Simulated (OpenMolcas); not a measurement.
# H2O3 (trioxidane), step by step

Aim: the energy (HF/ANO-R0), then a single-point energy (CASSCF(6,6)/ANO-R3), then a single-point energy (CASPT2(6,6)/ANO-R3) of H2O3 (trioxidane). 

The results are computed with OpenMolcas 26.06.

## Step 1: The molecule

H2O3: 5 atoms, total charge 0, spin state singlet. As SMILES, `OOO`. The shape is that of a GFN2-xTB optimisation. This is a higher conformer, about 11 kJ/mol above the lowest found by a separate search.

Bond lengths: O1–O2 1.390 Å, O2–O3 1.391 Å, O1–H4 0.972 Å, O3–H5 0.972 Å. Angles: O1–O2–O3 110.7°, O2–O1–H4 106.7°, O2–O3–H5 106.5°.

## Step 2: A single-point energy at HF/ANO-R0 (sfX2C) (run 1)

File mol.xyz:

```xyz
5

O     -0.984020    -0.692710    -0.137760
O     -0.127030    -0.049090     0.747210
O      1.176430    -0.056790     0.262120
H     -1.378730    -0.001520    -0.695970
H      1.313340     0.800110    -0.175600
```

File step1.inp:

```
* H2O3 Hartree-Fock

&GATEWAY
 Coord = mol.xyz
 Basis = ANO-R0
 Group = NoSym

&SEWARD

&SCF
 PrOrbitals = 1 1
```

Run with:

```
$ export MOLCAS_MEM=1860
$ pymolcas step1.inp > step1.log
```

The log of the run:

```text
--- Start Module: gateway ---
[...]
--- Stop Module: gateway /rc=_RC_ALL_IS_WELL_ ---
--- Start Module: seward ---
[...]
      Basis functions           17
--- Stop Module: seward /rc=_RC_ALL_IS_WELL_ ---
[...]
--- Start Module: scf ---
[...]
       Convergence after  10 Iterations
[...]
::    Total SCF energy                               -225.2393800535
[...]
      Total spin, S                                     0.0000000000
[...]
      Total electronic charge=   26.000000
      Total            charge=   -0.000000
[...]
      Dipole Moment (debye):
      Origin of the operator (angstrom)=    0.0196   -0.2394    0.2612
                   X= -3.7535E-01               Y=  2.3576E+00               Z= -1.5999E+00           Total=  2.8738E+00
      Quadrupole Moment (debye*angstrom):
[...]
--- Stop Module: scf /rc=_RC_ALL_IS_WELL_ ---
[...]
```

Run time: 2.1 s. Hardware: 1 thread of Arm Neoverse V1, shared host; peak memory 0.37 GiB.

## Step 3: A single-point energy at CASSCF(6,6)/ANO-R3 (sfX2C, RICD fitting) (run 2)

mol.xyz is that of step 2.

File step2.inp:

```
* H2O3 CASSCF

&GATEWAY
 Coord = mol.xyz
 Basis = ANO-R0
 Group = NoSym

&SEWARD

&RASSCF
 FileOrb = $CurrDir/step1.ScfOrb
 Alter = 4
 1 5 11
 1 6 12
 1 8 13
 1 16 17
 Spin = 1
 Nactel = 6 0 0
 Inactive = 10
 Ras2 = 6
 OrbListing = Nothing
>>> COPY $Project.RunFile RUNFIL1
>>> COPY $Project.RasOrb INPORB

&GATEWAY
 Coord = mol.xyz
 Basis = ANO-R3
 Group = NoSym
 RICD

&SEWARD
>>> COPY $Project.RunFile RUNFIL2

&EXPBAS

&RASSCF
 FileOrb = $Project.ExpOrb
 Spin = 1
 Nactel = 6 0 0
 Inactive = 10
 Ras2 = 6
 OrbListing = Nothing
 OrbAppear = Compact
```

Run with:

```
$ export MOLCAS_MEM=1860
$ pymolcas step2.inp > step2.log
```

The log of the run:

```text
--- Start Module: gateway ---
[...]
--- Stop Module: gateway /rc=_RC_ALL_IS_WELL_ ---
[...]
      Basis functions           17
[...]
      Number of active orbitals                  6
[...]
      Spin quantum number                      0.0
[...]
      Active orbitals                            6
[...]
      Number of CSFs                           175
[...]
      Number of root(s) required                 1
[...]
      Convergence after 29 iterations
[...]
      printout of CI-coefficients larger than  0.05 for root  1
      energy=    -225.322817
      conf/sym  111111     Coeff  Weight
             1  222000  -0.97027 0.94143
            16  220002   0.16407 0.02692
            29  202200   0.06154 0.00379
            30  202ud0  -0.05052 0.00255
            36  ud2ud0   0.06461 0.00417
            42  022ud0   0.06226 0.00388
[...]
      Natural orbitals and occupation numbers for root  1
      sym 1:   1.971982   1.971164   1.937306   0.028670   0.027812   0.063066
      ************************************************************************************************************************
      *                                                    Final results                                                     *
[...]
::    RASSCF root number  1 Total energy:   -225.32281658
[...]
      Basis functions          127
[...]
--- Start Module: expbas ---
[...]
--- Stop Module: expbas /rc=_RC_ALL_IS_WELL_ ---
--- Start Module: rasscf ---
[...]
      Convergence after 19 iterations
[...]
      Natural orbitals and occupation numbers for root  1
      sym 1:   1.978350   1.976414   1.945667   0.023336   0.021634   0.054600
      ************************************************************************************************************************
      *                                                    Final results                                                     *
[...]
::    RASSCF root number  1 Total energy:   -225.89521833
[...]
      Total electronic charge=   26.000000
      Total            charge=   -0.000000
[...]
      Dipole Moment (debye):
      Origin of the operator (angstrom)=    0.0196   -0.2394    0.2612
                   X= -3.7152E-01               Y=  2.5314E+00               Z= -1.8417E+00           Total=  3.1524E+00
      Quadrupole Moment (debye*angstrom):
[...]
--- Stop Module: rasscf /rc=_RC_ALL_IS_WELL_ ---
[...]
```

It took 22 s on 1 thread of Arm Neoverse V1, shared host; peak memory 0.37 GiB.

## Step 4: The energy at CASPT2(6,6)/ANO-R3 (sfX2C, RICD fitting, ipea shift 0.25 Eh, pt2 variant SS) (run 3)

mol.xyz is that of step 3.

File step3.input:

```
* H2O3 CASPT2
>>> EXPORT MOLCAS_PRINT=2

&GATEWAY
 Coord=mol.xyz
 Basis=ANO-R3
 Group=NoSym
 RICD

&SEWARD

&RASSCF
 FileOrb=$CurrDir/step2.RasOrb
 Spin=1
 Nactel=6 0 0
 Inactive=10
 Ras2=6
 OrbListing=Nothing
 OrbAppear=Compact

&CASPT2
 Imaginary=0.2
```

Run with:

```
$ export MOLCAS_MEM=1860
$ pymolcas step3.input > step3.log
```

The log of the run:

```text
--- Start Module: gateway ---
[...]
--- Stop Module: gateway /rc=_RC_ALL_IS_WELL_ ---
[...]
      Basis functions          127
[...]
--- Start Module: rasscf ---
[...]
      Number of active orbitals                  6
[...]
      Spin quantum number                      0.0
[...]
      Active orbitals                            6
[...]
      Number of CSFs                           175
[...]
      Number of root(s) required                 1
[...]
      Convergence after  4 iterations
[...]
      printout of CI-coefficients larger than  0.05 for root  1
      energy=    -225.895218
      conf/sym  111111     Coeff  Weight
             1  222000  -0.97519 0.95100
            16  220002   0.15660 0.02452
            29  202200   0.09397 0.00883
            43  022020   0.09996 0.00999
      Natural orbitals and occupation numbers for root  1
      sym 1:   1.978349   1.976414   1.945671   0.023335   0.021634   0.054597
      ************************************************************************************************************************
      *                                                    Final results                                                     *
[...]
::    RASSCF root number  1 Total energy:   -225.89521833
[...]
      Total electronic charge=   26.000000
      Total            charge=   -0.000000
[...]
      Dipole Moment (debye):
      Origin of the operator (angstrom)=    0.0196   -0.2394    0.2612
                   X= -3.7151E-01               Y=  2.5314E+00               Z= -1.8417E+00           Total=  3.1524E+00
      Quadrupole Moment (debye*angstrom):
[...]
--- Stop Module: rasscf /rc=_RC_ALL_IS_WELL_ ---
[...]
--- Start Module: caspt2 ---
[...]
      E2 (Variational):          -0.6533988670
      Total energy:            -226.5486171987
[...]
      Reference weight:           0.87050
[...]
::    CASPT2 Root  1     Total energy:   -226.54861720
[...]
--- Stop Module: caspt2 /rc=_RC_ALL_IS_WELL_ ---
[...]
```

Run time: 15 s. Hardware: 1 thread of Arm Neoverse V1, shared host; peak memory 0.2 GiB.

## Step 5: Results

```
                                                 quantity          value
                           run 1, HF/ANO-R0: total energy  -225.23938 Eh
                          run 1, HF/ANO-R0: dipole moment         2.87 D
                            run 1, HF/ANO-R0: HOMO energy      -10.45 eV
                            run 1, HF/ANO-R0: LUMO energy        5.94 eV
                          run 1, HF/ANO-R0: HOMO–LUMO gap       16.40 eV
                  run 2, CASSCF(6,6)/ANO-R3: total energy  -225.89522 Eh
run 2, CASSCF(6,6)/ANO-R3: dipole moment (CASSCF density)         3.15 D
                  run 3, CASPT2(6,6)/ANO-R3: total energy  -226.54862 Eh
run 3, CASPT2(6,6)/ANO-R3: dipole moment (CASSCF density)         3.15 D
```

In words: Mulliken charges (run 2, CASSCF(6,6)/ANO-R3) run from -0.20 on O1 to +0.21 on H4; they depend strongly on the basis.
